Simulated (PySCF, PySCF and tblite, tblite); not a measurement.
# C₄H₁₀S₂: a path driven as rotation about a bond, and NMR exchange

How fast is rotation about a bond in C₄H₁₀S₂ (`CC(C)CSS`), and when do the exchanging lines merge?

Programs: PySCF 2.14.0 with density-fitted response routines of our own, and tblite 0.8.0. All values are computed, except where a source is named. Atoms count from 0 throughout.

## 1. The molecule as given

16 atoms, charge 0, multiplicity 1; geometry from: force field or distance geometry start.

Bonds of the start (Å): C0–C1 1.54, C0–H6 1.10, C0–H7 1.09, C0–H8 1.10, C1–C2 1.51, C1–C3 1.54, C1–H9 1.10, C2–H10 1.10, C2–H11 1.10, C2–H12 1.11, C3–H13 1.10, C3–H14 1.09, C3–S4 1.84, S4–S5 2.05, S5–H15 1.33.

## 2. GFN2-xTB relaxation, start minimum

What the job is given:

```
{"job": {"xc": "GFN2-xTB", "basis": "xTB", "kind": "relax"}, "charge": 0, "multiplicity": 1}
C     -0.716800    -1.069000     1.011200
C     -0.299000     0.158800     0.184800
C     -1.524900     0.941400    -0.231900
C      0.525400    -0.217900    -1.059300
S      2.111300    -1.070100    -0.700100
S      3.223600     0.394300     0.202700
H     -1.359800    -0.761100     1.848400
H      0.141800    -1.589900     1.436500
H     -1.288900    -1.776800     0.399800
H      0.294500     0.809600     0.847000
H     -1.251200     1.845700    -0.787600
H     -2.188700     0.341900    -0.878800
H     -2.122700     1.260100     0.646900
H     -0.055800    -0.901800    -1.687200
H      0.737300     0.670900    -1.655000
H      3.766400     0.972900    -0.866600
```

Command:

```bash
> OMP_NUM_THREADS=1 python ens_run.py task.json out
```

The driver reads the study from task.json and runs its stages one after another.

The log of the run:

```text
step      E/eV     max force
  0    -548.92249    1.005
  1    -548.95092    0.345
  2    -548.96002    0.207
  3    -548.96566    0.166
  4    -548.96889    0.114
  5    -548.97113    0.101
  6    -548.97280    0.109
  7    -548.97425    0.131
  8    -548.97559    0.111
  9    -548.97672    0.085
 10    -548.97760    0.102
 11    -548.97837    0.102
 12    -548.97919    0.105
 13    -548.98009    0.089
 14    -548.98090    0.083
 15    -548.98149    0.072
 16    -548.98192    0.056
 17    -548.98228    0.043
 18    -548.98255    0.037
 19    -548.98275    0.030
 20    -548.98290    0.033
 21    -548.98305    0.034
 22    -548.98320    0.033
 23    -548.98336    0.029
 24    -548.98352    0.036
 25    -548.98366    0.035
 26    -548.98379    0.027
 27    -548.98391    0.024
 28    -548.98404    0.036
 29    -548.98421    0.045
 30    -548.98438    0.038
 31    -548.98451    0.025
 32    -548.98461    0.027
 33    -548.98472    0.028
 34    -548.98485    0.037
 35    -548.98498    0.028
 36    -548.98507    0.023
 37    -548.98515    0.023
 38    -548.98525    0.034
 39    -548.98538    0.039
 40    -548.98552    0.027
 41    -548.98561    0.019
 42    -548.98567    0.020
 43    -548.98573    0.022
 44    -548.98578    0.019
 45    -548.98582    0.014
 46    -548.98585    0.013
 47    -548.98586    0.012
 48    -548.98588    0.013
 49    -548.98590    0.012
 50    -548.98591    0.011
 51    -548.98593    0.011
 52    -548.98594    0.014
 53    -548.98597    0.018
 54    -548.98600    0.017
 55    -548.98604    0.019
 56    -548.98608    0.021
 57    -548.98612    0.018
 58    -548.98617    0.019
 59    -548.98619    0.013
 60    -548.98621    0.009
 61    -548.98621    0.007
 62    -548.98622    0.009
 63    -548.98623    0.009
 64    -548.98624    0.006
 65    -548.98624    0.006
 66    -548.98625    0.007
 67    -548.98626    0.011
 68    -548.98627    0.012
 69    -548.98628    0.010
 70    -548.98630    0.006
 71    -548.98630    0.006
 72    -548.98631    0.005
 73    -548.98631    0.005
 74    -548.98632    0.004
 75    -548.98632    0.005
 76    -548.98632    0.005
 77    -548.98632    0.004
 78    -548.98633    0.006
 79    -548.98633    0.007
 80    -548.98634    0.005
 81    -548.98634    0.006
 82    -548.98635    0.007
 83    -548.98636    0.007
 84    -548.98636    0.007
 85    -548.98637    0.006
 86    -548.98637    0.004
 87    -548.98638    0.004
 88    -548.98638    0.003
```

Gain 0.064 eV; displacement 0.08 Å root mean square.

## 3. Relaxed scan, rotation

What the job is given:

```
{"job": {"xc": "GFN2-xTB", "basis": "xTB", "coordinate": [["t", [1, 3, 4, 5], 0.3333333333333333], ["t", [13, 3, 4, 5], 0.3333333333333333], ["t", [14, 3, 4, 5], 0.3333333333333333]], "kind": "drive"}, "charge": 0, "multiplicity": 1}
C     -0.712183    -1.070494     0.989838
C     -0.299632     0.159232     0.187491
C     -1.524629     0.966407    -0.237435
C      0.496411    -0.241875    -1.047998
S      2.095577    -1.037002    -0.646620
S      3.121544     0.477249     0.249350
H     -1.232517    -0.773432     1.896849
H      0.160928    -1.655051     1.270982
H     -1.374929    -1.702247     0.401398
H      0.336975     0.794480     0.815267
H     -1.230601     1.861910    -0.780669
H     -2.169061     0.368737    -0.878947
H     -2.094597     1.267922     0.637724
H     -0.032530    -0.995610    -1.630835
H      0.709177     0.618502    -1.683248
H      3.742468     0.970216    -0.832397
```

The log of the run:

```text
point  coordinate     E/eV
  0     40.700     -548.97282
  1     25.700     -548.95109
  2     10.600     -548.92827
  3     -4.500     -548.91821
  4    -19.500     -548.91205
  5    -34.600     -548.91449
  6    -49.500     -548.91366
  7    -64.500     -548.91025
```

The highest point is number 7, 1.4 kcal/mol above the first.

## 4. Nudged elastic band, leg 1

The job, as its differences from that of step 3:

```diff
@@ -1,2 +1,2 @@
-{"job": {"xc": "GFN2-xTB", "basis": "xTB", "coordinate": [["t", [1, 3, 4, 5], 0.3333333333333333], ["t", [13, 3, 4, 5], 0.3333333333333333], ["t", [14, 3, 4, 5], 0.3333333333333333]], "kind": "drive"}, "charge": 0, "multiplicity": 1}
+{"job": {"xc": "GFN2-xTB", "basis": "xTB", "kind": "neb"}, "charge": 0, "multiplicity": 1}
 C     -0.712183    -1.070494     0.989838
```

The log of the run:

```text
image   E - E0 / eV
  0       0.0000
  1       0.0260
  2       0.0592
  3       0.0728
  4       0.0720
  5       0.0754
  6       0.0708
```

The highest point is number 5, 1.7 kcal/mol above the first.

## 5. Saddle search, leg 1

What the job is given:

```
{"job": {"xc": "GFN2-xTB", "basis": "xTB", "kind": "saddle"}, "charge": 0, "multiplicity": 1}
C     -0.708949    -1.181859     0.895985
C     -0.490221     0.277729     0.508709
C     -1.737160     0.846154    -0.166491
C      0.697542     0.412636    -0.435262
S      2.271795     0.051933     0.444897
S      3.624774     0.272793    -1.059420
H     -1.528333    -1.267352     1.604825
H      0.186963    -1.594352     1.354094
H     -0.952763    -1.771237     0.013888
H     -0.280743     0.857428     1.414298
H     -1.586265     1.884956    -0.450810
H     -1.973397     0.273736    -1.061120
H     -2.586575     0.795833     0.509904
H      0.616717    -0.288886    -1.266518
H      0.779509     1.428976    -0.820149
H      3.667106    -0.998488    -1.486829
```

The log of the run:

```text
step      E/eV     max force
  0    -548.91095   0.0217
  1    -548.91238   0.0535
  2    -548.91239   0.0153
  3    -548.91266   0.0243
  4    -548.91246   0.0305
  5    -548.91216   0.0435
  6    -548.91151   0.0245
  7    -548.91007   0.0572
  8    -548.91109   0.0123
  9    -548.91037   0.0213
 10    -548.90946   0.0258
 11    -548.90849   0.0186
 12    -548.90682   0.0395
 13    -548.90791   0.0158
 14    -548.90701   0.0186
 15    -548.90599   0.0210
 16    -548.90505   0.0184
 17    -548.90344   0.0297
 18    -548.90115   0.0247
 19    -548.89832   0.0584
 20    -548.90072   0.0275
 21    -548.90250   0.0222
 22    -548.90487   0.0218
 23    -548.90773   0.0269
 24    -548.91001   0.0302
 25    -548.91252   0.0437
 26    -548.91442   0.0196
 27    -548.91511   0.0438
 28    -548.91503   0.0067
 29    -548.91529   0.0185
 30    -548.91521   0.0095
 31    -548.91503   0.0085
 32    -548.91469   0.0279
 33    -548.91491   0.0041
lowest wavenumbers (cm-1): 18.8 84.6 120.8 204.1 213.5 235.5
```

The run did not converge, so its numbers are no properties of the molecule.

Point group C1; 0 imaginary modes.

## 6. Saddle search, leg 1

What the job is given:

```
{"job": {"xc": "GFN2-xTB", "basis": "xTB", "kind": "saddle"}, "charge": 0, "multiplicity": 1}
C     -0.685447    -1.189645     0.878910
C     -0.494020     0.278484     0.508385
C     -1.750198     0.837111    -0.158815
C      0.692679     0.444483    -0.432558
S      2.273586     0.101693     0.445139
S      3.622735     0.246253    -1.072752
H     -1.502779    -1.298976     1.586695
H      0.218406    -1.588250     1.334030
H     -0.919765    -1.776745    -0.007374
H     -0.294081     0.850584     1.421166
H     -1.615825     1.883827    -0.422350
H     -1.978632     0.280211    -1.065261
H     -2.599307     0.757461     0.515072
H      0.623221    -0.251272    -1.268864
H      0.758932     1.464919    -0.809449
H      3.650494    -1.040137    -1.451974
```

The log of the run:

```text
step      E/eV     max force
  0    -548.91025   0.0321
  1    -548.91082   0.0324
  2    -548.90996   0.0462
  3    -548.90911   0.0287
  4    -548.90813   0.0615
  5    -548.90865   0.0242
  6    -548.90802   0.0241
  7    -548.90739   0.0278
  8    -548.90681   0.0212
  9    -548.90608   0.0498
 10    -548.90632   0.0246
 11    -548.90605   0.0075
 12    -548.90553   0.0329
 13    -548.90585   0.0066
 14    -548.90558   0.0104
 15    -548.90534   0.0117
 16    -548.90514   0.0081
 17    -548.90491   0.0197
 18    -548.90478   0.0227
 19    -548.90474   0.0260
 20    -548.90476   0.0020
lowest wavenumbers (cm-1): -29.2 74.0 151.3 205.1 218.2 239.7
```

Point group C1; 1 imaginary mode, 29i cm⁻¹, carried by S5, S4, C0, C3. It was not shown to link both ends.

## 7. Shieldings, start: PBE0/pcSseg-1

What the job is given:

```
{"job": {"kind": "nmr", "xc": "PBE0", "basis": "pcSseg-1", "pop": false}, "charge": 0, "multiplicity": 1}
C     -0.712183    -1.070494     0.989838
C     -0.299632     0.159232     0.187491
C     -1.524629     0.966407    -0.237435
C      0.496411    -0.241875    -1.047998
S      2.095577    -1.037002    -0.646620
S      3.121544     0.477249     0.249350
H     -1.232517    -0.773432     1.896849
H      0.160928    -1.655051     1.270982
H     -1.374929    -1.702247     0.401398
H      0.336975     0.794480     0.815267
H     -1.230601     1.861910    -0.780669
H     -2.169061     0.368737    -0.878947
H     -2.094597     1.267922     0.637724
H     -0.032530    -0.995610    -1.630835
H      0.709177     0.618502    -1.683248
H      3.742468     0.970216    -0.832397
```

The log of the run:

```text
coarse grid: 13792 points
cycle   1  E = -954.2257610370  dE =  4.788e-01  |g| = 3.657e-01  |ddm| = 3.509e+00
cycle   2  E = -954.2225933053  dE =  3.168e-03  |g| = 3.927e-01  |ddm| = 7.073e-01
cycle   3  E = -954.2632132586  dE = -4.062e-02  |g| = 4.264e-02  |ddm| = 3.855e-01
cycle   4  E = -954.2636073552  dE = -3.941e-04  |g| = 2.071e-02  |ddm| = 8.131e-02
cycle   5  E = -954.2637092934  dE = -1.019e-04  |g| = 4.908e-03  |ddm| = 2.477e-02
cycle   6  E = -954.2637149674  dE = -5.674e-06  |g| = 1.276e-03  |ddm| = 5.293e-03
final grid: 122048 points
cycle   7  E = -954.3048787464  dE = -3.737e-05  |g| = 8.901e-03  |ddm| = 2.857e-02
cycle   8  E = -954.3048672268  dE =  1.152e-05  |g| = 1.102e-02  |ddm| = 1.899e-02
cycle   9  E = -954.3048985524  dE = -3.133e-05  |g| = 9.028e-04  |ddm| = 1.154e-02
cycle  10  E = -954.3048987508  dE = -1.984e-07  |g| = 2.249e-04  |ddm| = 1.217e-03
cycle  11  E = -954.3048987623  dE = -1.153e-08  |g| = 5.294e-05  |ddm| = 2.120e-04
cycle  12  E = -954.3048987630  dE = -6.085e-10  |g| = 1.534e-05  |ddm| = 6.285e-05
converged SCF energy = -954.3048987630

GIAO shielding tensors (ppm)
atom      isotropic    diamagn.    paramagn.     s11        s22        s33       span
  0 C      165.460     247.512     -82.051    150.647    158.639    187.095     36.448
  1 C      157.922     245.626     -87.704    147.012    161.261    165.491     18.479
  2 C      162.485     246.964     -84.479    145.517    153.783    188.154     42.637
  3 C      131.274     250.230    -118.956    116.713    125.342    151.769     35.056
  4 S      504.294    1054.849    -550.555    292.759    512.132    707.991    415.232
  5 S      574.963    1055.211    -480.247    441.913    477.660    805.317    363.403
  6 H       30.808      30.112       0.696     26.669     27.902     37.853     11.184
  7 H       29.615      29.760      -0.145     23.484     30.767     34.593     11.108
  8 H       31.456      30.720       0.735     28.151     28.571     37.645      9.495
  9 H       29.734      31.650      -1.916     25.223     29.549     34.430      9.208
 10 H       30.690      30.207       0.484     25.970     28.583     37.518     11.548
 11 H       31.029      30.419       0.610     27.419     28.744     36.924      9.505
 12 H       30.408      29.795       0.613     25.845     27.882     37.496     11.650
 13 H       29.950      31.561      -1.611     25.156     29.100     35.595     10.439
 14 H       29.266      31.883      -2.617     23.107     30.560     34.130     11.023
 15 H       28.511      29.312      -0.801     19.677     25.596     40.260     20.583
```

Wall time 17 s (1 thread of Intel Xeon Platinum 8488C, shared host); peak memory 0.76 GiB.

This run: HOMO -6.95 eV, LUMO -0.43 eV; dipole 1.92 D.

(Part 1 of 2 ends here.)
